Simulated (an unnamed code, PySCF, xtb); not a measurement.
Donors bound to In(H)3. Isolated molecules, 0 K electronic values unless said otherwise. One relaxed conformer stands for each flexible species; it need not be the lowest. Strings in code marks are SMILES.

Quantity: electronic binding energy of the ligand (relaxed singlet parts, no counterpoise or zero-point term), in kcal/mol.

Level 1: PBE-D3(BJ)/def2-TZVP // PBE0-D4/def2-SVP (PySCF)
Level 2: PBE0-D4/def2-TZVP // PBE0-D4/def2-SVP (PySCF)
Level 3: HF/def2-TZVPP // PBE0-D4/def2-SVP (unnamed code)
Level 4: GFN2-xTB (xtb)

```
species                     level 1  level 2  level 3  level 4
--------------------------  -------  -------  -------  -------
CH3OH: [In(H)3(CH3OH)]         13.7     14.2     11.0     22.1
H2O: [In(H)3(H2O)]             12.7     13.0     9.93     21.1
NCH: [In(H)3(NCH)]             10.4     10.7     7.83     20.1
O(CH3)2: [In(H)3(O(CH3)2)]     13.7     14.4     10.7     23.3
H2S: [In(H)3(H2S)]             11.0     10.8     5.01     16.0
```
